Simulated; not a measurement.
Born–Oppenheimer molecular dynamics of CH$_{3}$SSi (6 atoms, charge 0, multiplicity 2). It starts from a relaxed structure.

Method: UKS PBE0-D4/6-31G.

```yaml
ensemble: NVT, Nosé–Hoover chain
time_step: 0.25 fs
steps_asked: 166
set_temperature: 1000 K
thermostat: time constant 50 fs, chain length 1
seed: 395542
```

Frames 0.5 fs apart, positions in Å, forces in eV/Å.

Velocities at 25.0 fs (Å/ps):

```
Si -1.94 -3.43 -3.16
C 0.29 1.79 -0.74
S 0.61 0.53 1.76
H -15.91 45.83 4.64
H 32.66 8.05 38.53
H 14.56 3.48 -2.22
```

```xyz
6
Properties=species:S:1:pos:R:3:forces:R:3 time_fs=25.0 energy_less_start_eV=0.225 T=616
Si -0.830 0.362 -0.748 0.18 1.14 -0.11
C 0.088 -0.578 0.344 0.19 0.16 -0.08
S 1.058 -0.336 1.755 -1.51 0.61 1.59
H -1.503 -0.483 -1.700 -0.72 -0.32 -0.82
H -0.778 1.903 -0.987 -0.02 -0.93 0.22
H 2.234 -0.704 1.328 1.88 -0.67 -0.81
6
Properties=species:S:1:pos:R:3:forces:R:3 time_fs=25.5 energy_less_start_eV=0.211 T=646
Si -0.830 0.361 -0.749 0.36 1.37 0.13
C 0.088 -0.577 0.343 0.19 0.12 -0.07
S 1.059 -0.336 1.756 -1.27 0.53 1.45
H -1.512 -0.461 -1.698 -0.84 -0.48 -0.99
H -0.761 1.906 -0.968 -0.05 -0.96 0.19
H 2.243 -0.703 1.326 1.62 -0.58 -0.71
6
Properties=species:S:1:pos:R:3:forces:R:3 time_fs=26.0 energy_less_start_eV=0.189 T=691
Si -0.831 0.359 -0.751 0.51 1.52 0.32
C 0.088 -0.577 0.343 0.18 0.08 -0.06
S 1.059 -0.336 1.757 -0.92 0.41 1.27
H -1.522 -0.439 -1.700 -0.93 -0.59 -1.12
H -0.745 1.907 -0.948 -0.08 -0.96 0.16
H 2.256 -0.704 1.322 1.24 -0.46 -0.58
6
Properties=species:S:1:pos:R:3:forces:R:3 time_fs=26.5 energy_less_start_eV=0.164 T=744
Si -0.832 0.358 -0.752 0.62 1.60 0.46
C 0.089 -0.576 0.343 0.18 0.03 -0.05
S 1.059 -0.335 1.758 -0.51 0.28 1.06
H -1.536 -0.419 -1.703 -0.98 -0.65 -1.18
H -0.729 1.905 -0.927 -0.11 -0.94 0.12
H 2.273 -0.705 1.317 0.80 -0.32 -0.42
6
Properties=species:S:1:pos:R:3:forces:R:3 time_fs=27.0 energy_less_start_eV=0.138 T=798
Si -0.833 0.356 -0.754 0.67 1.59 0.52
C 0.089 -0.575 0.342 0.17 -0.01 -0.04
S 1.059 -0.335 1.760 -0.09 0.14 0.85
H -1.551 -0.401 -1.710 -0.97 -0.65 -1.16
H -0.713 1.901 -0.906 -0.13 -0.88 0.08
H 2.291 -0.708 1.310 0.35 -0.18 -0.25
6
Properties=species:S:1:pos:R:3:forces:R:3 time_fs=27.5 energy_less_start_eV=0.115 T=846
Si -0.834 0.355 -0.755 0.67 1.49 0.51
C 0.089 -0.574 0.342 0.16 -0.06 -0.03
S 1.059 -0.335 1.761 0.31 0.01 0.63
H -1.569 -0.384 -1.719 -0.90 -0.59 -1.07
H -0.698 1.895 -0.885 -0.16 -0.81 0.04
H 2.310 -0.710 1.304 -0.07 -0.05 -0.09
6
Properties=species:S:1:pos:R:3:forces:R:3 time_fs=28.0 energy_less_start_eV=0.098 T=884
Si -0.835 0.354 -0.757 0.60 1.33 0.44
C 0.090 -0.573 0.341 0.15 -0.11 -0.01
S 1.059 -0.334 1.762 0.66 -0.10 0.44
H -1.589 -0.368 -1.731 -0.78 -0.49 -0.91
H -0.682 1.887 -0.864 -0.18 -0.70 0.00
H 2.329 -0.713 1.297 -0.46 0.07 0.06
6
Properties=species:S:1:pos:R:3:forces:R:3 time_fs=28.5 energy_less_start_eV=0.088 T=908
Si -0.835 0.353 -0.758 0.49 1.11 0.31
C 0.090 -0.572 0.341 0.14 -0.16 0.00
S 1.059 -0.334 1.764 0.96 -0.20 0.26
H -1.611 -0.353 -1.745 -0.62 -0.35 -0.70
H -0.668 1.878 -0.843 -0.19 -0.57 -0.04
H 2.348 -0.716 1.290 -0.78 0.17 0.18
6
Properties=species:S:1:pos:R:3:forces:R:3 time_fs=29.0 energy_less_start_eV=0.087 T=915
Si -0.836 0.352 -0.760 0.34 0.86 0.14
C 0.090 -0.571 0.340 0.13 -0.21 0.01
S 1.059 -0.333 1.765 1.19 -0.27 0.10
H -1.635 -0.340 -1.761 -0.42 -0.21 -0.46
H -0.653 1.867 -0.821 -0.20 -0.42 -0.08
H 2.364 -0.718 1.283 -1.04 0.24 0.29
6
Properties=species:S:1:pos:R:3:forces:R:3 time_fs=29.5 energy_less_start_eV=0.095 T=905
Si -0.837 0.352 -0.761 0.17 0.59 -0.04
C 0.091 -0.570 0.340 0.12 -0.26 0.03
S 1.060 -0.333 1.766 1.37 -0.33 -0.04
H -1.659 -0.326 -1.778 -0.21 -0.06 -0.20
H -0.639 1.855 -0.800 -0.21 -0.25 -0.12
H 2.378 -0.720 1.278 -1.24 0.30 0.37
6
Properties=species:S:1:pos:R:3:forces:R:3 time_fs=30.0 energy_less_start_eV=0.112 T=878
Si -0.837 0.351 -0.762 -0.01 0.32 -0.22
C 0.091 -0.569 0.339 0.11 -0.31 0.04
S 1.060 -0.333 1.768 1.49 -0.37 -0.15
H -1.685 -0.313 -1.796 0.01 0.08 0.05
H -0.626 1.842 -0.779 -0.21 -0.07 -0.15
H 2.389 -0.721 1.273 -1.38 0.35 0.43
6
Properties=species:S:1:pos:R:3:forces:R:3 time_fs=30.5 energy_less_start_eV=0.135 T=838
Si -0.838 0.350 -0.764 -0.19 0.06 -0.39
C 0.092 -0.568 0.339 0.09 -0.35 0.04
S 1.060 -0.332 1.769 1.56 -0.40 -0.24
H -1.710 -0.300 -1.813 0.22 0.20 0.29
H -0.613 1.829 -0.758 -0.21 0.12 -0.19
H 2.396 -0.721 1.269 -1.48 0.37 0.48
```

Of the whole run (42 fs, mean temperature of the second half 646 K): The conserved energy stayed within 0.094 meV per atom of its start (net change 0.061 meV per atom), so the integration is sound. The mean temperature of the second half is 35 % below the set value. A run of 0.042 ps of so small a system gives no equilibrium averages. Limits of this set-up: no polarisation functions.

The run took 5.6 min on 1 thread of Arm Neoverse V2 (shared host), peak memory 0.2 GiB.
